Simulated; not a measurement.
Born–Oppenheimer molecular dynamics of C2H7B (10 atoms, charge 0, multiplicity 1). It starts from a relaxed structure.

Method: RKS PBE0-D4/def2-SVP.

* ensemble: NVT, Langevin thermostat
* time step: 1 fs
* steps asked: 150
* set temperature: 500 K
* friction: 0.005 /fs
* seed: 909445

First frame:

```xyz
10
Properties=species:S:1:pos:R:3
B 0.000 -0.086 -0.073
H -0.002 -0.276 1.130
C 1.378 0.092 -0.788
H 1.776 -0.939 -0.892
H 1.329 0.519 -1.801
H 2.125 0.630 -0.185
C -1.376 -0.038 -0.812
H -2.117 -0.749 -0.414
H -1.788 0.967 -0.581
H -1.325 -0.119 -1.908
```

Q: What does the run give?

A: The run went to its last step.

| Property | Result |
| --- | --- |
| steps done | 150 |
| time covered | 150 fs |
| mean temperature over the second half | 277 K |
| spread of the potential energy over the second half | 7.4 meV per atom |
| mean potential energy of the second half above the start | 34.7 meV per atom |

The mean temperature of the second half is 45 % below the set value. A run of 0.15 ps of so small a system gives no equilibrium averages.

Q: What happens to the structure?

A: The same pairs are bonded in the first frame and the last. Pairs count as bonded within 1.25 times the sum of covalent radii (0.12 Å more for H–H). The details hang on the random start.

Q: How do temperature and energy run in time?

A: 
```tsv
time (fs)	T (K)	potential energy less start (eV)
0	450	0.000
7	289	0.270
14	260	0.372
21	283	0.299
28	233	0.398
35	300	0.265
42	239	0.326
49	304	0.287
56	251	0.369
63	411	0.162
70	205	0.430
77	260	0.352
84	196	0.390
91	240	0.290
98	311	0.226
105	304	0.236
112	295	0.314
119	268	0.367
126	242	0.440
133	287	0.423
140	312	0.403
147	243	0.439
```

Run time: 5.1 min on 1 thread of Arm Neoverse V1, on a shared host, peak memory 0.12 GiB.
